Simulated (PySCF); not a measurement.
CH$_{3}$Cl, triplet, at the geometry of the source list (a higher spin typed on purpose: for a closed-shell molecule this is an excited state); CASSCF(8,6)/def2-SVP (PySCF).

This input is right and runs as meant.

The PySCF input:
```python
from pyscf import gto, scf, mcscf
import numpy

mol = gto.Mole()
mol.atom = '''
    C    -0.151000   -0.008000   -0.002100
    Cl    1.623600    0.085200    0.019600
    H    -0.447800   -0.654300   -0.822200
    H    -0.482200   -0.417800    0.947600
    H    -0.542700    0.994900   -0.142800
'''
mol.basis = 'def2-svp'
mol.charge = 0
mol.spin = 2
mol.verbose = 4
mol.build()

mf = scf.ROHF(mol)
mf.kernel()
mc = mcscf.CASSCF(mf, 6, 8)
mc.fix_spin_(ss=2.0)
mc.kernel()
occ = numpy.linalg.eigvalsh(mc.fcisolver.make_rdm1(mc.ci, mc.ncas, mc.nelecas))[::-1]
ss = mc.fcisolver.spin_square(mc.ci, mc.ncas, mc.nelecas)[0]
print('natural occupations', occ.round(4), ' <S^2>', round(ss, 4))
```

It converges to -498.68264 Eh.

Edit:
```diff
 mf.kernel()
-mc = mcscf.CASSCF(mf, 6, 8)
+mc = mcscf.CASSCF(mf, 6, 9)
 mc.fix_spin_(ss=2.0)
```

Question: What happens when this is run?

Answer: The active electrons leave an odd number for the core. The run stops with an error: `AssertionError`.

Edit:
```diff
 mf.kernel()
-mc = mcscf.CASSCF(mf, 6, 8)
+mc = mcscf.CASSCF(mf, 8, 6)
 mc.fix_spin_(ss=2.0)
```

Question: What happens when this is run?

Answer: The numbers of orbitals and electrons are swapped; PySCF takes orbitals first. The run doesn't converge: `1-step CASSCF not converged,  50 macro (341 JK  98 micro) steps`.
